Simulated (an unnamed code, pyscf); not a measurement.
SiH₂ (SMILES [SiH2]) [singlet] + Cl–Cl (SMILES ClCl) → Cl–SiH₂–Cl (SMILES Cl[SiH2]Cl), an insertion on the singlet surface: Cl–Cl broken, Cl–Si, Cl–Si formed. Single points on ωB97X-D3(BJ)/def2-SVP structures (PySCF, gas phase). Wave-function energies: unnamed code, frozen core, RHF or UHF references. In kcal/mol, from the separated reactants.

```tsv
level	barrier	reaction energy
B3LYP-D3(BJ)/def2-TZVP	-16.22	-139.66
PBE/def2-TZVP	-23.71	-137.48
CCSD(T)/cc-pV(D+d)Z	-3.59	-135.75
CCSDT(Q)/cc-pV(D+d)Z	?	?
CCSD(T)/cc-pV(T+d)Z	-7.35	-140.15
CCSD(T)/cc-pV(Q+d)Z	?	-143.23
```

### Question
What belongs in the gaps?

### Answer

- CCSDT(Q)/cc-pV(D+d)Z, barrier: -5.27
- CCSDT(Q)/cc-pV(D+d)Z, reaction energy: -135.52
- CCSD(T)/cc-pV(Q+d)Z, barrier: -9.18

In cc-pV(D+d)Z, going from CCSD(T) to CCSDT(Q) shifts the barrier by -1.67 and the reaction energy by +0.23 kcal/mol. With HF in the quadruple-zeta basis and the correlation energy extrapolated as X⁻³ from X = 3, 4, CCSD(T) gives -10.44 and -145.26; adding the double-zeta shift gives ΔE‡ = -12.12 and ΔE = -145.03 kcal/mol, without core correlation, relativity or geometry relaxation at these levels. On the reactant side the descent ends in an adduct with a Cl–Si contact, 10.90 kcal/mol under the separated species and 1.44 kcal/mol under the saddle at ωB97X-D3(BJ)/def2-TZVP. At every level shown this geometry lies under the separated reactants, so the negative barriers are heights against these and not against the adduct. They are single points on the ωB97X-D3(BJ) saddle; another level's own saddle may lie elsewhere or be missing. What is counted as formed (Cl–Si) is already present as a longer contact in the reactant adduct; forming that adduct is a step of its own. One saddle was located; it need not be the lowest between these sides. A restricted solution here is unstable towards spin polarisation, so biradical character is likely and single-reference numbers are less safe. The largest closed-shell T1 diagnostic is 0.043, which may signal static correlation.
